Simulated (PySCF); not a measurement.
# One shape, several levels: SiH3Cl (SiClH3)

Wanted: a comparison of 6 runs (B2PLYP/STO-3G, CCSDT(Q)/STO-3G, CCSDT/STO-3G, CCSDTQ/STO-3G, NEVPT2(2,2)/STO-3G, CCSD(T)/STO-3G) of SiH3Cl (SiClH3). The job is set up through a Python script.

Program for the calculation: PySCF 2.14.0.

2 further runs of the same task are left out: 2 set aside as unsound or not needed.

**1. Starting point**

SiH3Cl has 5 atoms, charge 0, and is taken as a singlet. As SMILES, `[H][Si]([H])([H])Cl`. The Si1–H4 distance was set to 2.187 Å, away from the relaxed value. At this shape a bond of the SMILES string is far longer than usual.

Bond lengths: Si1–Cl2 2.010 Å, Si1–H3 1.458 Å, Si1–H5 1.458 Å. Angles: Cl2–Si1–H3 108.3°, Cl2–Si1–H5 108.0°, H3–Si1–H5 110.8°. A long bond or contact: Si1–H4 2.187 Å.

**2. The energy at B2PLYP/STO-3G (run 1)**

input.xyz

```xyz
5
ClH3Si
Si     0.350815    -0.598949     0.089128
Cl     0.361215    -0.621729     2.099168
H      1.732855    -0.589679    -0.376372
H     -0.700750     1.203700    -0.566480
H     -0.342025    -1.796909    -0.371302
```

input.py

```python
from pyscf import gto, dft, mp

system = gto.M(
    atom='input.xyz',
    verbose=3,
    spin=0,
    charge=0,
    max_memory=1860,
    basis='sto-3g',
)

mf = dft.RKS(system)
mf.xc = '0.53*HF + 0.47*B88, 0.73*LYP'
mf.grids.level = 5
mf.conv_tol = 1e-10
mf.kernel()
if not mf.converged:
    mf = mf.newton().run(mf.mo_coeff, mf.mo_occ)

pt = mp.MP2(mf, frozen=10).run()
energy = mf.e_tot + 0.27 * pt.e_corr
print('PT2 part  %.8f' % (0.27 * pt.e_corr))
print('Final energy', energy)
```

On the command line:

```sh
$ OMP_NUM_THREADS=1 python input.py
```

Output:

```text
converged SCF energy = -742.704061467992
E(RMP2) = -742.792287948405  E_corr = -0.088226480413035
E(SCS-RMP2) = -742.806592025364  E_corr = -0.102530557372653
PT2 part  -0.02382115
Final energy -742.7278826177032
```

It took 3.9 s on 1 thread of Intel Xeon Platinum 8259CL at 2.50GHz (Skylake/Cascade Lake), shared host; peak memory 0.21 GiB.

**3. A single-point energy at CCSDT(Q)/STO-3G (run 2)**

input.py

```python
from pyscf import gto, cc

mol = gto.Mole()
mol.atom = [
    ('Si', (0.350815, -0.598949, 0.089128)),
    ('Cl', (0.361215, -0.621729, 2.099168)),
    ('H', (1.732855, -0.589679, -0.376372)),
    ('H', (-0.700750, 1.203700, -0.566480)),
    ('H', (-0.342025, -1.796909, -0.371302)),
]
mol.spin = 0
mol.charge = 0
mol.basis = 'sto-3g'
mol.verbose = 3
mol.max_memory = 1860
mol.build()

mf = mol.RHF()
mf.conv_tol = 1e-10
mf.kernel()
if not mf.converged:
    mf = mf.newton().run(mf.mo_coeff, mf.mo_occ)

mycc = cc.CCSDT(mf, frozen=10)
mycc.kernel()
e_bracket, e_q = mycc.ccsdt_q()
etot = mycc.e_tot + e_q
print(f'total energy: {etot:.8f} hartree')
```

On the command line:

```sh
$ OMP_NUM_THREADS=1 python input.py
```

Output:

```text
converged SCF energy = -741.8290569782
_make_eris_incore_RCCSDT

WARN: A large `blksize` is being used, which may cause large memory consumption
      for storing contraction intermediates. If memory is sufficient, consider using
      `pyscf.cc.rccsdt_highm.RCCSDT` instead.

RCCSDT converged
E(RCCSDT) = -741.9343443686606   E_corr = -0.1052873904606373
E_corr(same-spin) = -0.00228061495856482
E_corr(oppo-spin) = -0.103006775502072
_make_eris_incore_RCCSDT
total energy: -741.93438443 hartree
```

Run time: 2.2 s. Hardware: 1 thread of Intel Xeon Platinum 8259CL at 2.50GHz (Skylake/Cascade Lake), shared host; peak memory 0.12 GiB.

**4. A single-point energy at CCSDT/STO-3G (run 3)**

input.py

```python
from pyscf import gto, scf, cc

system = gto.Mole()
system.atom = '''
Si       0.350815      -0.598949       0.089128
Cl       0.361215      -0.621729       2.099168
H        1.732855      -0.589679      -0.376372
H       -0.700750       1.203700      -0.566480
H       -0.342025      -1.796909      -0.371302
'''
system.max_memory = 1860
system.basis = 'sto-3g'
system.spin = 0
system.verbose = 3
system.build()

hf = scf.RHF(system)
hf.conv_tol = 1e-10
hf.kernel()
if not hf.converged:
    hf = hf.newton().run(hf.mo_coeff, hf.mo_occ)

mycc = cc.CCSDT(hf, frozen=10)
mycc.kernel()
etot = mycc.e_tot
print(f'total energy: {etot:.8f} hartree')
```

On the command line:

```sh
$ OMP_NUM_THREADS=1 python input.py
```

Output:

```text
converged SCF energy = -741.8290569782
_make_eris_incore_RCCSDT

WARN: A large `blksize` is being used, which may cause large memory consumption
      for storing contraction intermediates. If memory is sufficient, consider using
      `pyscf.cc.rccsdt_highm.RCCSDT` instead.

RCCSDT converged
E(RCCSDT) = -741.9343443686606   E_corr = -0.1052873904606373
E_corr(same-spin) = -0.00228061495856482
E_corr(oppo-spin) = -0.103006775502072
total energy: -741.93434437 hartree
```

Wall time 1.2 s (1 thread of Intel Xeon Platinum 8259CL at 2.50GHz (Skylake/Cascade Lake), shared host); peak memory 0.1 GiB.

Runs 4 to 5 aren't shown in full; the table further down has their settings and results.

**5. The energy at CCSD(T)/STO-3G (run 6)**

job.py

```python
from pyscf import gto, scf, cc

mol = gto.M(
    atom=[
    ('Si', (0.350815, -0.598949, 0.089128)),
    ('Cl', (0.361215, -0.621729, 2.099168)),
    ('H', (1.732855, -0.589679, -0.376372)),
    ('H', (-0.700750, 1.203700, -0.566480)),
    ('H', (-0.342025, -1.796909, -0.371302)),
],
    max_memory=1860,
    basis='sto-3g',
    verbose=3,
    spin=0,
)

calc0 = scf.RHF(mol)
calc0.conv_tol = 1e-10
calc0.kernel()
if not calc0.converged:
    calc0 = calc0.newton().run(calc0.mo_coeff, calc0.mo_occ)

mycc = cc.CCSD(calc0, frozen=10)
mycc.kernel()
e_t = mycc.ccsd_t()
etot = mycc.e_tot + e_t
print('E(%s) = %.9f' % ('CCSD(T)', etot))
```

On the command line:

```sh
$ OMP_NUM_THREADS=1 python job.py
```

Output:

```text
converged SCF energy = -741.8290569782
E(CCSD) = -741.9324186047276  E_corr = -0.1033616265275434
CCSD(T) correction = -0.00141393952369919
E(CCSD(T)) = -741.933832544
```

It took 0.95 s on 1 thread of Intel Xeon Platinum 8259CL at 2.50GHz (Skylake/Cascade Lake), shared host; peak memory 0.1 GiB.

**6. All runs side by side**

```tsv
run	level	integration grid	frozen core orbitals	energy (Eh)	dipole moment (D) of the reference	HOMO energy (eV)	LUMO energy (eV)	wall time
1	B2PLYP/STO-3G	5	10	-742.727883	2.38	-6.75	2.95	3.9 s
2	CCSDT(Q)/STO-3G	–	10	-741.934384	2.57	-8.31	5.53	2.2 s
3	CCSDT/STO-3G	–	10	-741.934344	2.57	-8.31	5.53	1.2 s
4	CCSDTQ/STO-3G	–	10	-741.934399	2.57	-8.31	5.53	9 s
5	NEVPT2(2,2)/STO-3G	–	–	-741.921895	2.57	-8.31	5.53	1.1 s
6	CCSD(T)/STO-3G	–	10	-741.933833	2.57	-8.31	5.53	0.95 s
```

**7. What came out**

| quantity | value |
| --- | --- |
| run 6: total energy | -741.93383 Eh |
| run 6: dipole moment (Hartree–Fock density) | 2.57 D |
| run 6: HOMO energy (Hartree–Fock orbitals) | -8.31 eV |
| run 6: LUMO energy (Hartree–Fock orbitals) | 5.53 eV |
| run 6: HOMO–LUMO gap (Hartree–Fock orbitals) | 13.84 eV |
| run 6: correlation energy (10 core orbitals frozen) | -104.8 mEh |
| run 6: (T) correction | -1.41 mEh |
| run 6: T1 diagnostic | 0.007 |

In words: In runs 1, 2, 3, 4, 5, 6 the basis is minimal, so the values are rough. All runs together took 18 s, the longest 9 s.
